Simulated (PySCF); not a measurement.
Lactonitrile, C₃H₅NO.
Geometry (PBE0-D3(BJ)/def2-SVP, Å), atoms numbered from 1 in this order:
```xyz
10
C3H5NO angstrom
C     -1.0625   -0.2711   -0.1227
C      0.3329   -0.0365    0.4417
O      0.5400    1.2784    0.8690
C      1.3649   -0.4527   -0.5330
N      2.1658   -0.7432   -1.3158
H     -1.2172    0.3260   -1.0349
H     -1.8072    0.0294    0.6274
H     -1.2175   -1.3290   -0.3792
H      0.4737   -0.6668    1.3354
H      0.4270    1.8657    0.1121
```

Computed with PBE0-D3(BJ)/def2-SVP geometry optimisation, gas phase in PySCF.

Take the most abundant isotopes and a rigid rotor. The values belong to one conformer with, in the numbering `[CH3:1][C@H:2]([OH:3])[C:4]#[N:5]`, C1–C2–O3–H -61°.

Question: What are A, B and C (MHz)?

Answer: Ia = 58.28, Ib = 125.44, Ic = 168.55 u·Å²; 505379 MHz·u·Å²/I gives A = 8672, B = 4029, C = 2998 MHz.

Question: What kind of rotor is it?

Answer: An asymmetric top: κ = (2 × 4029 − 8672 − 2998)/(8672 − 2998) = -0.64.

Question: What does the inertial defect say?

Answer: Not planar: Δ = Ic − Ia − Ib = -15.17 u·Å². For a rigid frame Δ = −2 Σ m c², so Σ m c² = 7.58 u·Å² lies off the ab plane: 5.00 from hydrogen and 2.59 from heavier atoms. The atom farthest from that plane is 1.47 Å away.

Question: Give the other two planar moments, Paa and Pbb, and the rms extents of the mass along the axes.

Answer: Paa = Σ m a² = (Ib + Ic − Ia)/2 = 117.86 and Pbb = Σ m b² = (Ia + Ic − Ib)/2 = 50.69 u·Å². With the mass M = 71.04 u, the rms extents √(P/M) along a, b and c are 1.29, 0.84, 0.33 Å.

Question: List the rotational levels J(Ka,Kc) to J = 5 (K).

Answer: Above 0(0,0), as E/k:
J = 1: 1(0,1) 0.337, 1(1,1) 0.560, 1(1,0) 0.610
J = 2: 2(0,2) 1.004, 2(1,2) 1.185, 2(1,1) 1.333, 2(2,1) 2.002, 2(2,0) 2.009
J = 3: 3(0,3) 1.988, 3(1,3) 2.118, 3(1,2) 2.414, 3(2,2) 3.014, 3(2,1) 3.050, 3(3,1) 4.256, 3(3,0) 4.257
J = 4: 4(0,4) 3.271, 4(1,4) 3.356, 4(1,3) 3.845, 4(2,3) 4.357, 4(2,2) 4.458, 4(3,2) 5.618, 4(3,1) 5.623, 4(4,1) 7.339, 4(4,0) 7.339
J = 5: 5(0,5) 4.843, 5(1,5) 4.892, 5(1,4) 5.616, 5(2,4) 6.027, 5(2,3) 6.242, 5(3,3) 7.323, 5(3,2) 7.342, 5(4,2) 9.042, 5(4,1) 9.042, 5(5,1) 11.255, 5(5,0) 11.255
The levels of one J sum to (2J + 1)J(J + 1)(A + B + C)/3.

Question: Predict some low-J microwave lines.

Answer: The dipole components are |μa| = 3.05 D, |μb| = 1.18 D, |μc| = 0.40 D. The squared components, which scale the intensities, stand as 1.00 : 0.15 : 0.02 (a : b : c). Some lines, for components of 0.1 D or more:

```csv
type,branch,"J(Ka,Kc)",MHz,lower level (cm⁻¹)
a,R,"1(0,1) ← 0(0,0)",7027,0.000
b,R,"1(1,1) ← 0(0,0)",11670,0.000
c,R,"1(1,0) ← 0(0,0)",12701,0.000
a,R,"2(1,1) ← 1(1,0)",15085,0.424
b,Q,"2(2,1) ← 2(1,2)",17021,0.824
a,R,"3(1,3) ← 2(1,2)",19446,0.824
a,R,"3(2,2) ← 2(2,1)",21081,1.391
a,R,"3(2,1) ← 2(2,0)",21673,1.397
a,R,"3(1,2) ← 2(1,1)",22523,0.927
c,Q,"3(3,1) ← 3(2,1)",25138,2.120
b,Q,"3(3,0) ← 3(2,1)",25152,2.120
b,Q,"3(3,1) ← 3(2,2)",25883,2.095
c,R,"3(1,2) ← 2(0,2)",29380,0.698
c,R,"2(2,1) ← 1(1,1)",30045,0.389
c,R,"3(2,1) ← 2(1,1)",35756,0.927
c,R,"3(2,2) ← 2(1,2)",38103,0.824
```

Question: Estimate the classical rotational partition function at 10 K, 25 K and 298.15 K.

Answer: Point group C1, symmetry number σ = 1; q = (√π/σ)·√((kT/h)³/(ABC)), k/h = 20836.6 MHz/K: 521 at 10 K, 2060 at 25 K, 84800 at 298.15 K.

PBE0-D3(BJ)/def2-SVP frequencies: not computed here. Zero-point vibration and centrifugal distortion are left out. A rigid rotor knows nothing of internal rotation, which can split or shift real lines. Quadrupole hyperfine structure (14N) is left out.

Time: 21 s of wall time; peak memory 0.38 GiB. Hardware: an Arm Neoverse V1 with one thread, shared host. That covers the optimisation of the geometry.
